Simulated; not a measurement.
# Cost against result

Saddle point of C3H4O2, singlet (C₃H₄O₂ (C=CC(=O)O) → C₃H₄O₂ (C=CC(=O)O); bonds formed: H1–O6; bonds broken: H1–O2), PBE0-D4/def2-TZVP structure:

```json
{"atom": "H1", "x (Å)": "-0.4020", "y (Å)": "-2.2064", "z (Å)": "0.7127"}
{"atom": "O2", "x (Å)": "-1.1793", "y (Å)": "-1.2800", "z (Å)": "1.1691"}
{"atom": "C3", "x (Å)": "-0.3248", "y (Å)": "-0.7489", "z (Å)": "0.3936"}
{"atom": "C4", "x (Å)": "-0.2670", "y (Å)": "0.6767", "z (Å)": "0.0952"}
{"atom": "C5", "x (Å)": "0.6510", "y (Å)": "1.1661", "z (Å)": "-0.7292"}
{"atom": "O6", "x (Å)": "0.4556", "y (Å)": "-1.6383", "z (Å)": "-0.0716"}
{"atom": "H7", "x (Å)": "-1.0099", "y (Å)": "1.2964", "z (Å)": "0.5820"}
{"atom": "H8", "x (Å)": "1.3771", "y (Å)": "0.5098", "z (Å)": "-1.1961"}
{"atom": "H9", "x (Å)": "0.6992", "y (Å)": "2.2246", "z (Å)": "-0.9558"}
```

Barriers are electronic and count from the start structure reached by relaxing down the imaginary mode.

Computed with an electronic-structure code (basis: as named in each row); correlated methods freeze the cores. B3LYP uses VWN-RPA correlation. Extrapolation: Hartree–Fock as exp(−7.88 √X), correlation as X^−2.97.

Times are rough, for one single point on 4 threads of a shared host (Arm Neoverse V2).

The estimate by CCSD(T) at an estimated basis limit (MP2 extrapolated from triple and quadruple zeta, plus CCSD(T) − MP2 in triple zeta) is 1.513 eV.

| method | basis | time (s) | barrier (eV) | method less estimate |
| --- | --- | --- | --- | --- |
| HF | STO-3G | under 1 | 2.566 | 1.053 |
| PBE-D4 | STO-3G | under 1 | 0.775 | -0.738 |
| SPW92 | def2-SVP | under 1 | 1.061 | -0.452 |
| B3LYP-D4 | 6-31G | under 1 | 1.744 | 0.231 |
| PBE-D4 | def2-SVP | under 1 | 1.211 | -0.302 |
| PBE0-D4 | def2-SVP | under 1 | 1.420 | -0.093 |
| SPW92 | def2-TZVPP | under 1 | 1.125 | -0.388 |
| PBE-D4 | def2-TZVPP | 1 | 1.269 | -0.244 |
| BLYP-D4 | def2-TZVPP | 1 | 1.379 | -0.135 |
| BHLYP-D4 | def2-TZVPP | 1 | 1.717 | 0.204 |
| B3LYP-D4 | def2-TZVPP | 1 | 1.511 | -0.002 |
| CAM-B3LYP-D4 | def2-TZVPP | 2 | 1.527 | 0.013 |
| PBE0-D4 | def2-TZVPP | 2 | 1.448 | -0.066 |
| wB97M-V | def2-SVP | 2 | 1.470 | -0.043 |
| CCSD(T) | def2-SVP | 2 | 1.542 | 0.029 |
| r2SCAN-D4 | def2-TZVPP | 2 | 1.404 | -0.109 |
| r2SCAN0-D4 | def2-TZVPP | 2 | 1.526 | 0.013 |
| B2PLYP | def2-TZVPP | 3 | 1.489 | -0.024 |
| PBE-QIDH | def2-TZVPP | 3 | 1.505 | -0.008 |
| RPA on PBE | def2-TZVPP | 3 | 1.456 | -0.058 |
| wB97X-V | def2-TZVPP | 4 | 1.520 | 0.006 |
| wB97M-V | def2-TZVPP | 4 | 1.502 | -0.011 |
| B97M-V | def2-TZVPP | 5 | 1.546 | 0.033 |
| MP2 | def2-QZVPP | 11 | 1.436 | -0.077 |
| CCSD(T) | def2-TZVPP | 61 | 1.513 | 0.000 |

All methods are single points on the PBE0-D4 structures.

T1 diagnostic: at most 0.020. The restricted Hartree–Fock reference is unstable towards an unrestricted one at one or more of these structures.
